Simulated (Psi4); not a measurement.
**SiH2O2 (SMILES O[Si]O): M06-2X/aug-cc-pVDZ**

Aim: the energy change on altering one bond length of SiH2O2 at M06-2X/aug-cc-pVDZ, from 2 runs. 

Program for the calculation: Psi4 1.11.

2 further runs of the same task are left out: 2 set aside as unsound or not needed.

## Step 1: The system as given

SiH2O2: 5 atoms, total charge 0, spin state singlet. As SMILES, `O[Si]O`. The coordinates come from a PBE0-D4/def2-TZVP relaxation. This is one conformer, not always the lowest.

Bond lengths: O1–Si2 1.642 Å, Si2–O3 1.663 Å, O1–H4 0.964 Å, O3–H5 0.960 Å. Angles: O1–Si2–O3 99.4°, Si2–O1–H4 117.5°, Si2–O3–H5 116.1°.

## Step 2: A single-point energy at M06-2X/aug-cc-pVDZ

Contents of h2o2si.json:

```json
{
 "schema_name": "qcschema_input",
 "schema_version": 1,
 "molecule": {
  "schema_name": "qcschema_molecule",
  "schema_version": 2,
  "symbols": ["O", "Si", "O", "H", "H"],
  "geometry": [-2.72725274, -0.19955508, -0.51967468, -0.40062194, -1.49534028, 1.07279752, 1.95775627, 0.35432365, 0.12963521, -2.32795361, 1.22624328, -1.58000001, 3.59255834, -0.02475541, 0.8190073],
  "molecular_charge": 0,
  "molecular_multiplicity": 1,
  "fix_symmetry": "c1",
  "fix_com": true,
  "fix_orientation": true
 },
 "driver": "energy",
 "model": {
  "method": "m06-2x",
  "basis": "aug-cc-pVDZ"
 },
 "keywords": {
  "puream": true,
  "e_convergence": 1e-09,
  "d_convergence": 1e-08,
  "scf_type": "pk",
  "dft_radial_points": 99,
  "dft_spherical_points": 590,
  "scf_properties": ["MAYER_INDICES", "WIBERG_LOWDIN_INDICES", "QUADRUPOLE"]
 }
}
```

Command:

```
$ psi4 --qcschema h2o2si.json -n 1 --memory 2200MB
```

stdout:

```text
[...]
  Running in c1 symmetry.
[...]
  Nuclear repulsion =  103.646253707904961
[...]
  Multiplicity = 1
[...]
  Nalpha       = 16
  Nbeta        = 16
[...]
    Number of basis functions: 91
[...]
   @RKS iter   1:  -440.91377393663549   -5.02977e-01   8.64149e-03 DIIS/ADIIS
[...]
   @RKS iter  11:  -441.15337400454069   -2.72848e-12   2.05433e-09 DIIS
[...]
    Orbital Energies [Eh]
    ---------------------
    Doubly Occupied:
       1A    -67.069140     2A    -19.660837     3A    -19.653786
       4A     -5.591873     5A     -3.898942     6A     -3.897904
       7A     -3.895593     8A     -1.153147     9A     -1.123650
      10A     -0.653010    11A     -0.606420    12A     -0.490472
      13A     -0.456506    14A     -0.451671    15A     -0.412839
      16A     -0.302102
[...]
  @RKS Final Energy:  -441.15337400454069
   => Energetics <=
    Nuclear Repulsion Energy =            103.6462537079049611
    One-Electron Energy =                -815.7619612710409456
    Two-Electron Energy =                 289.4921298504530682
    DFT Exchange-Correlation Energy =     -18.5297962918577674
    Empirical Dispersion Energy =           0.0000000000000000
    VV10 Nonlocal Energy =                  0.0000000000000000
    Total Energy =                       -441.1533740045406944
[...]
 Multipole Moments:
 ------------------------------------------------------------------------------------
     Multipole            Electronic (a.u.)      Nuclear  (a.u.)        Total (a.u.)
 ------------------------------------------------------------------------------------
 L = 1.  Multiply by 2.5417464519 to convert [e a0] to [Debye]
 Dipole X            :         11.1587826          -10.5000742            0.6587084
 Dipole Y            :         18.7153790          -18.4951275            0.2202515
 Dipole Z            :        -11.1620444           11.1378568           -0.0241876
 Magnitude           :                                                    0.6949767
 L = 2.  Multiply by 1.3450342976 to convert [e a0^2] to [Debye ang]
 Quadrupole XX       :       -128.3533764          110.7385515          -17.6148249
 Quadrupole XY       :        -17.1152975           15.3466849           -1.7686126
[...]
```

The result, in JSON:

```text
{
 "driver": "energy",
 "model": {
  "method": "m06-2x",
  "basis": "aug-cc-pVDZ"
 },
 "success": true,
 "return_result": -441.1533740045407,
 "properties": {
  "calcinfo_nbasis": 91,
  "calcinfo_nmo": 91,
  "calcinfo_nalpha": 16,
  "calcinfo_nbeta": 16,
  "calcinfo_natom": 5,
  "nuclear_repulsion_energy": 103.64625370790496,
  "return_energy": -441.1533740045407,
  "scf_one_electron_energy": -815.761961271041,
  "scf_two_electron_energy": 289.49212985045307,
  "scf_xc_energy": -18.529796291857767,
  "scf_dipole_moment": [0.6587084318246905, 0.2202514802835367, -0.024187567550640665],
  "scf_total_energy": -441.1533740045407,
  "scf_iterations": 11
 }
}
```

It took 41 s on 1 thread of Intel Xeon Platinum 8259CL at 2.50GHz (Skylake/Cascade Lake), shared host; peak memory 1.3 GiB.

## Step 3: The distorted shape: energy and forces at M06-2X/aug-cc-pVDZ

Contents of job.in:

```
memory 2200 MB

molecule mol {
  0 1
  O
  Si 1 1.642005
  O 2 1.662725 1 99.37596
  H 1 0.963717 2 117.47399 3 0.02945
  H 3 1.4401 2 116.05776 1 179.99843
  units angstrom
  symmetry c1
  no_reorient
  no_com
}

set globals {
  basis                aug-cc-pVDZ
  puream               true
  e_convergence        1e-09
  d_convergence        1e-08
  scf_type             pk
  dft_radial_points    99
  dft_spherical_points 590
}

energy_value, wavefunction = gradient("m06-2x", return_wfn=True)
oeprop(wavefunction, "WIBERG_LOWDIN_INDICES", "LOWDIN_CHARGES", "QUADRUPOLE", title="M06-2X")
```

Command:

```
$ psi4 -i job.in -o job.out -n 1
```

job.out:

```text
[...]
  Running in c1 symmetry.
[...]
  Nuclear repulsion =  101.538270437507393
[...]
  Multiplicity = 1
[...]
  Nalpha       = 16
  Nbeta        = 16
[...]
    Number of basis functions: 91
[...]
   @RKS iter   1:  -440.77001562150701   -5.69609e-01   8.96897e-03 ADIIS/DIIS
[...]
   @RKS iter  12:  -441.06264946753817   -6.13909e-12   6.92202e-09 DIIS
[...]
    Orbital Energies [Eh]
    ---------------------
    Doubly Occupied:
       1A    -67.062568     2A    -19.680466     3A    -19.651918
       4A     -5.585502     5A     -3.892441     6A     -3.891441
       7A     -3.889329     8A     -1.139144     9A     -1.077547
      10A     -0.631779    11A     -0.546215    12A     -0.469427
      13A     -0.448437    14A     -0.436914    15A     -0.403016
      16A     -0.294746
[...]
  @RKS Final Energy:  -441.06264946753817
   => Energetics <=
    Nuclear Repulsion Energy =            101.5382704375073928
    One-Electron Energy =                -811.8566319414962891
    Two-Electron Energy =                 287.7213750937016812
    DFT Exchange-Correlation Energy =     -18.4656630572509926
    Empirical Dispersion Energy =           0.0000000000000000
    VV10 Nonlocal Energy =                  0.0000000000000000
    Total Energy =                       -441.0626494675381650
[...]
  -Total Gradient:
     Atom            X                  Y                   Z
    ------   -----------------  -----------------  -----------------
       1        0.000008246912     0.000895961111     0.023656528886
       2       -0.000006563412    -0.026998524557    -0.031234945903
       3       -0.000000463038     0.064145834980    -0.112781219930
       4       -0.000004916600     0.003256520973     0.002290520925
       5        0.000003834070    -0.041359445646     0.117894536086
[...]
 Multipole Moments:
 ------------------------------------------------------------------------------------
     Multipole            Electronic (a.u.)      Nuclear  (a.u.)        Total (a.u.)
 ------------------------------------------------------------------------------------
 L = 1.  Multiply by 2.5417464519 to convert [e a0] to [Debye]
 Dipole X            :          0.0000924           -0.0003662           -0.0002739
 Dipole Y            :          1.1402492           -1.8377075           -0.6974584
 Dipole Z            :          0.3372419            0.2724885            0.6097304
 Magnitude           :                                                    0.9264014
 L = 2.  Multiply by 1.3450342976 to convert [e a0^2] to [Debye ang]
 Quadrupole XX       :        -18.3198963            0.0000007          -18.3198956
 Quadrupole XY       :         -0.0001136            0.0003800            0.0002664
[...]
```

Run time: 60 s. Hardware: 1 thread of Intel Xeon Platinum 8259CL at 2.50GHz (Skylake/Cascade Lake), shared host; peak memory 1.3 GiB.

## Step 4: Outcome

Level: M06-2X/aug-cc-pVDZ.

| quantity | value |
| --- | --- |
| first shape: total energy | -441.15337 Eh |
| first shape: dipole moment | 1.77 D |
| first shape: HOMO energy | -8.22 eV |
| first shape: LUMO energy | -0.48 eV |
| first shape: HOMO–LUMO gap | 7.75 eV |
| distorted shape: total energy | -441.06265 Eh |
| distorted shape: dipole moment | 2.35 D |
| distorted shape: HOMO energy | -8.02 eV |
| distorted shape: LUMO energy | -1.61 eV |
| distorted shape: HOMO–LUMO gap | 6.41 eV |
| distorted shape: largest force on an atom | 6.672 eV/Å |
| energy change with the O3–H5 bond stretched from 0.960 to 1.440 Å | 2.469 eV |

**Reading.** With the O3–H5 bond stretched from 0.960 to 1.440 Å the energy rises by 2.47 eV (238 kJ/mol). The first shape isn't relaxed at this level, so the change isn't measured from a minimum.
